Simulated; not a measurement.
Born–Oppenheimer molecular dynamics of Al2H6O (9 atoms, charge 0, multiplicity 1). It starts at the highest image of a converged band. Of that band: Beside the main top the profile has a ripple of under 15 meV (maxima at images 4, 7), which may be a very shallow well or noise. A vibrational analysis at the climbing image gives 2 clearly imaginary modes (1018i, 166i cm⁻¹): a point of higher order, so a lower path passes nearby.

These are results of RKS revPBE-D4/def2-SVP, not measurements.

```yaml
ensemble: NVE (velocity Verlet)
time_step: 0.5 fs
steps_asked: 198
starting_velocities_drawn_for: 300 K
seed: 2244
```

First frame:

```xyz
9
Properties=species:S:1:pos:R:3
Al 0.140 -0.019 -0.026
H -0.139 -0.189 1.708
H 1.686 0.208 -0.359
H -1.043 0.792 -0.734
O -0.305 -1.859 0.270
Al -0.796 -3.514 -0.047
H 0.352 -4.613 -0.142
H -2.355 -3.805 -0.201
H -0.312 -1.211 1.272
```

(1) What does the run give?

(2) What happens to the structure?

(3) How do temperature and energy run in time?

## Answers

(1) The run went to its last step.

```
steps done                                               : 198
time covered                                             : 99 fs
mean temperature over the second half                    : 869 K
spread of the potential energy over the second half      : 11.4 meV per atom
mean potential energy of the second half above the start : -57.2 meV per atom
```

The conserved energy stayed within 0.21 meV per atom of its start (net change -0.18 meV per atom), so the integration is sound. The system heated up, since it started high on the potential surface and ran downhill. A run of 0.099 ps of so small a system gives no equilibrium averages. The orbitals stay closed-shell, which can raise the energy where a bond breaks towards radicals; this wasn't checked here.

(2) The step under study would form Al1–O5, H2–H9 and break Al1–H2, O5–H9. These pairs go: Al1–O5 1.92 → 1.70 Å, H2–H9 1.13 → 0.74 Å, Al1–H2 1.77 → 6.18 Å, O5–H9 1.19 → 7.84 Å. In the last frame they stand as after the step (other bonds may differ from the relaxed reactants and products). Also parted: Al1–H9 1.82 → 6.85 Å. It ends as Al2H4O + H2. Pairs count as bonded within 1.25 times the sum of covalent radii (0.12 Å more for H–H). The details hang on the random start.

(3) 
| time (fs) | T (K) | potential energy less start (eV) | conserved less start (meV/atom) |
| --- | --- | --- | --- |
| 0.0 | 300 | 0.000 | 0.00 |
| 8.0 | 174 | 0.114 | 0.03 |
| 16.0 | 355 | -0.050 | -0.03 |
| 24.0 | 774 | -0.428 | 0.06 |
| 32.0 | 1130 | -0.753 | -0.18 |
| 40.0 | 1138 | -0.759 | -0.16 |
| 48.0 | 952 | -0.591 | -0.14 |
| 56.0 | 937 | -0.577 | -0.13 |
| 64.0 | 1066 | -0.695 | -0.15 |
| 72.0 | 872 | -0.519 | -0.16 |
| 80.0 | 733 | -0.393 | -0.17 |
| 88.0 | 840 | -0.490 | -0.19 |
| 96.0 | 1006 | -0.641 | -0.21 |

Time of the run: 8.2 min on 1 thread of AMD EPYC 7R43 64-Core Processor (Zen 3), with other jobs on the host, peak memory 0.17 GiB.
